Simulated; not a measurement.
Chalcopyrite CdSnP₂ was calculated with LDA (plane waves, PAW).

Settings: plane-wave cutoff 520 eV, 8×8×8 k mesh, Fermi–Dirac smearing 0.01 eV, scalar-relativistic PAW data made under PBE.

Computed points:

```json
[
 {"V (Å³/atom)": "23.398", "E − E_lowest (meV/atom)": "9.17", "P (GPa)": "3.13"},
 {"V (Å³/atom)": "23.885", "E − E_lowest (meV/atom)": "2.20", "P (GPa)": "1.48"},
 {"V (Å³/atom)": "24.373", "E − E_lowest (meV/atom)": "0.00", "P (GPa)": "0.00"},
 {"V (Å³/atom)": "24.860", "E − E_lowest (meV/atom)": "2.05", "P (GPa)": "-1.32"},
 {"V (Å³/atom)": "25.348", "E − E_lowest (meV/atom)": "7.90", "P (GPa)": "-2.50"}
]
```

### Question
Estimate the bulk modulus from the pressures at 23.885 and 24.860 Å³/atom, and compare it with a fit to all energies.

### Answer
B = −V dP/dV. Between V = 23.885 and 24.860 Å³/atom, dP/dV = (-1.32 − (1.48))/(24.860 − 23.885) = -2.87 GPa per Å³/atom; at the midpoint 24.373 Å³/atom this gives B ≈ 70.0 GPa. The third-order Birch–Murnaghan fit gives V0 = 24.372 Å³/atom, B0 = 69.8 GPa, B′ = 4.7, which lies within 1 % of that estimate.

Shape and atoms are relaxed at each volume.

Note: the relaxation could not lower the start's symmetry, so the cell can be a saddle point above a distorted one.

Spin–orbit coupling is not included.

The computed numbers hold no vibrational or temperature effects.
